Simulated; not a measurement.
Pulling on the O1–H2 bond and 1 like it together in H2O (SMILES O) (multiplicity 1 held, fragments rigid). Energies count from the point at 0.963 Å.
Geometry at that point (charge 0, multiplicity 1):
```xyz
3

O     -0.00055     0.11689     0.00000
H     -0.76281    -0.47114     0.00000
H      0.76721    -0.46394     0.00000
```

Signs of static correlation in 6-31G, from runs.

```tsv
R (Å)	T1 of restricted CCSD	⟨S²⟩ of UHF	largest double amplitude of restricted CCSD
0.770	0.005	0.000	0.054
0.866	0.005	0.000	0.054
0.963	0.007	0.000	0.053
1.059	0.009	0.000	0.056
1.155	0.012	0.000	0.073
1.300	0.016	0.019	?
1.444	0.022	0.877	0.137
1.685	?	1.516	0.232
1.925	0.041	1.784	0.353
2.214	0.050	1.918	0.522
2.599	0.065	1.979	0.700
3.081	0.073	1.999	0.807
```

Task: Fill in the missing entries.

Result: 
- 1.300, largest double amplitude of restricted CCSD: 0.101
- 1.685, T1 of restricted CCSD: 0.031

Doubts at one or more of the structures used: a restricted determinant that unrestricted orbitals would lower (R-CCSD(T)/6-31G); other coupled-cluster roots lie near (R-CCSD(T)/6-31G); T1 above 0.05 (R-CCSD(T)/6-31G, U-CCSD(T)/6-31G); a spin-contaminated determinant (U-CCSD(T)/6-31G); the program's own flag: large difference (U-CCSD(T)/6-31G).
